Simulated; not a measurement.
Born–Oppenheimer molecular dynamics of CH₅B (7 atoms, charge 0, multiplicity 1). It goes on from the last frame of an earlier run, with new velocities.

These are results of RKS B3LYP/def2-SVP, not measurements.

- ensemble: NVE (velocity Verlet)
- time step: 0.25 fs
- steps asked: 100
- starting velocities drawn for: 1500 K
- seed: 901507

Frames 1.25 fs apart, positions in Å, forces in eV/Å.

Velocities at 7.5 fs (Å/ps):

```
B -4.98 1.38 2.44
C -0.24 -1.15 -1.94
H -9.48 8.45 19.47
H -8.91 -21.48 15.42
H 33.24 8.54 -8.12
H 20.45 35.25 -11.41
H 21.02 -31.89 -18.39
```

```xyz
7
Properties=species:S:1:pos:R:3:forces:R:3 time_fs=7.5 energy_less_start_eV=0.629 T=530
B 0.007 0.003 0.021 0.15 -0.34 0.35
C -0.025 -0.075 1.579 -2.07 2.69 0.35
H -1.105 -0.338 2.117 3.10 0.43 -1.15
H 0.895 -0.615 1.754 0.17 -0.64 1.39
H 0.245 1.108 1.837 -0.60 -2.59 -0.39
H 1.115 -0.114 -0.500 -0.49 0.27 -0.03
H -0.996 0.087 -0.610 -0.26 0.18 -0.51
7
Properties=species:S:1:pos:R:3:forces:R:3 time_fs=8.75 energy_less_start_eV=0.559 T=638
B 0.001 0.004 0.025 0.99 -0.41 0.07
C -0.027 -0.075 1.577 -1.57 2.37 0.63
H -1.094 -0.324 2.132 2.95 0.45 -1.21
H 0.884 -0.646 1.784 -0.20 -0.31 1.09
H 0.282 1.099 1.824 -0.71 -2.54 -0.32
H 1.136 -0.068 -0.514 -0.92 0.26 0.28
H -0.973 0.048 -0.637 -0.55 0.19 -0.55
7
Properties=species:S:1:pos:R:3:forces:R:3 time_fs=10 energy_less_start_eV=0.272 T=1081
B -0.004 0.005 0.028 1.29 -0.47 -0.31
C -0.030 -0.072 1.575 -0.36 1.49 0.58
H -1.039 -0.303 2.130 1.99 0.32 -0.88
H 0.870 -0.682 1.829 -0.67 0.15 0.62
H 0.308 1.053 1.807 -0.63 -1.87 -0.10
H 1.143 -0.018 -0.524 -1.10 0.20 0.46
H -0.957 0.012 -0.672 -0.53 0.18 -0.37
7
Properties=species:S:1:pos:R:3:forces:R:3 time_fs=11.25 energy_less_start_eV=0.064 T=1401
B -0.006 0.005 0.031 1.08 -0.53 -0.77
C -0.034 -0.067 1.575 1.49 0.11 -0.23
H -0.957 -0.278 2.116 -0.16 -0.05 0.10
H 0.847 -0.715 1.883 -0.93 0.52 0.09
H 0.326 0.980 1.788 -0.21 -0.34 0.29
H 1.134 0.035 -0.527 -1.02 0.14 0.51
H -0.949 -0.021 -0.712 -0.27 0.16 0.00
7
Properties=species:S:1:pos:R:3:forces:R:3 time_fs=12.5 energy_less_start_eV=0.256 T=1106
B -0.008 0.005 0.033 0.54 -0.59 -1.15
C -0.036 -0.062 1.574 3.46 -1.71 -1.88
H -0.877 -0.254 2.103 -3.18 -0.59 1.71
H 0.810 -0.741 1.939 -0.84 0.66 -0.36
H 0.341 0.902 1.774 0.66 1.99 0.83
H 1.110 0.090 -0.522 -0.68 0.09 0.42
H -0.945 -0.051 -0.752 0.04 0.15 0.43
7
Properties=species:S:1:pos:R:3:forces:R:3 time_fs=13.75 energy_less_start_eV=0.478 T=765
B -0.008 0.004 0.033 -0.13 -0.62 -1.33
C -0.034 -0.059 1.570 3.36 -3.06 -2.46
H -0.843 -0.239 2.116 -4.29 -0.64 2.27
H 0.761 -0.758 1.990 -0.45 0.54 -0.65
H 0.365 0.854 1.772 1.39 3.58 1.19
H 1.077 0.146 -0.511 -0.14 0.07 0.21
H -0.940 -0.080 -0.786 0.26 0.14 0.76
7
Properties=species:S:1:pos:R:3:forces:R:3 time_fs=15 energy_less_start_eV=0.276 T=1074
B -0.009 0.001 0.031 -0.73 -0.60 -1.29
C -0.027 -0.059 1.564 1.02 -2.37 -0.53
H -0.869 -0.231 2.159 -2.19 0.00 0.72
H 0.706 -0.766 2.031 0.12 0.18 -0.71
H 0.409 0.856 1.786 0.98 2.57 0.95
H 1.041 0.203 -0.498 0.49 0.11 -0.08
H -0.932 -0.106 -0.808 0.32 0.10 0.94
7
Properties=species:S:1:pos:R:3:forces:R:3 time_fs=16.25 energy_less_start_eV=0.196 T=1197
B -0.011 -0.002 0.028 -0.99 -0.49 -1.09
C -0.020 -0.063 1.557 -0.85 -0.27 1.78
H -0.927 -0.224 2.213 0.20 0.53 -1.03
H 0.652 -0.772 2.062 0.64 -0.26 -0.57
H 0.467 0.895 1.815 -0.14 0.28 0.29
H 1.012 0.263 -0.485 0.92 0.16 -0.30
H -0.919 -0.131 -0.817 0.22 0.04 0.92
7
Properties=species:S:1:pos:R:3:forces:R:3 time_fs=17.5 energy_less_start_eV=0.416 T=858
B -0.014 -0.005 0.023 -0.69 -0.26 -0.79
C -0.013 -0.067 1.553 -1.62 1.42 3.03
H -0.984 -0.210 2.252 1.50 0.70 -1.94
H 0.608 -0.782 2.085 0.94 -0.57 -0.40
H 0.523 0.939 1.848 -1.01 -1.36 -0.26
H 0.997 0.324 -0.477 0.92 0.13 -0.34
H -0.903 -0.155 -0.813 -0.03 -0.06 0.70
7
Properties=species:S:1:pos:R:3:forces:R:3 time_fs=18.75 energy_less_start_eV=0.617 T=548
B -0.018 -0.009 0.017 0.12 0.12 -0.42
C -0.009 -0.069 1.552 -1.72 2.15 3.46
H -1.019 -0.185 2.264 1.99 0.65 -2.21
H 0.577 -0.800 2.101 0.92 -0.59 -0.38
H 0.564 0.964 1.878 -1.42 -2.11 -0.57
H 0.995 0.387 -0.473 0.51 -0.04 -0.21
H -0.888 -0.180 -0.798 -0.39 -0.19 0.32
7
Properties=species:S:1:pos:R:3:forces:R:3 time_fs=20 energy_less_start_eV=0.600 T=575
B -0.022 -0.013 0.010 1.07 0.58 0.03
C -0.006 -0.069 1.555 -1.39 2.13 3.39
H -1.025 -0.151 2.243 1.97 0.50 -2.06
H 0.559 -0.827 2.111 0.65 -0.35 -0.55
H 0.585 0.958 1.900 -1.49 -2.23 -0.67
H 1.000 0.450 -0.473 -0.07 -0.31 -0.04
H -0.878 -0.208 -0.778 -0.75 -0.33 -0.10
7
Properties=species:S:1:pos:R:3:forces:R:3 time_fs=21.25 energy_less_start_eV=0.378 T=917
B -0.024 -0.016 0.004 1.73 0.97 0.43
C -0.005 -0.066 1.562 -0.69 1.53 2.67
H -1.002 -0.109 2.191 1.33 0.28 -1.46
H 0.551 -0.858 2.113 0.29 0.01 -0.75
H 0.584 0.919 1.911 -1.21 -1.79 -0.58
H 1.004 0.507 -0.474 -0.56 -0.57 0.06
H -0.880 -0.241 -0.759 -0.89 -0.43 -0.36
```

Of the whole run (25 fs, mean temperature of the second half 912 K): The conserved energy stayed within 0.41 meV per atom of its start (net change 0.35 meV per atom), so the integration is sound. A run of 0.025 ps of so small a system gives no equilibrium averages.

Run time: 41 s on 1 thread of AMD EPYC 9R45 96-Core Processor (Zen 5) (shared host), peak memory 0.1 GiB.
